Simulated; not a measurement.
Calculated with an electronic-structure code (gas phase, PBE0-D4/def2-TZVP geometries, no zero-point term in ΔE). CCSD(T)/CBS adds triple-zeta CCSD(T) − MP2 to the extrapolated MP2 energy (def2 sets, frozen cores). This one scheme is used for every species. Each species was taken in one conformer, which may not be the lowest.

Consider the substitution at a C–O bond: `C#COC(C)F` + H–F → `CC(F)F` + `C#CO`.

| species | CCSD(T)/CBS(def2) energy (Eh) |
| --- | --- |
| `C#COC(C)F` | -330.08620 |
| H–F | -100.39570 |
| `CC(F)F` | -278.09861 |
| `C#CO` | -152.38380 |

Question: Work out ΔE.

Answer: ΔE = (-278.09861) + (-152.38380) − (-330.08620) − (-100.39570) = -0.00051 Eh = -0.3 kcal/mol.

Largest T1 diagnostic among the species: 0.013.

In def2-TZVPP, CCSD(T) changes the Hartree–Fock value by +4.2 kcal/mol (the triples alone add +0.7 kcal/mol) and MP2 changes it by +5.7 kcal/mol. The D4 term adds +1.9 kcal/mol with B3LYP and +1.1 kcal/mol with PBE0; it sums over pairs of atoms, weighted by their polarisabilities, and B3LYP, whose exchange is more repulsive, gets the larger term.

B3LYP here is the variant with VWN-RPA as its local correlation; programs differ in this.

Wall times of runs on species here (2 to 11 atoms): PBE0-D4/def2-TZVPP single point (4 runs), 0.15 to 2.9 s each; CCSD(T)/def2-TZVPP single point (4 runs), 0.25 s to 2.8 min each. They ran on 2 to 4 threads of Arm Neoverse V2 (where recorded). Some hosts were shared, and the program was a development build.
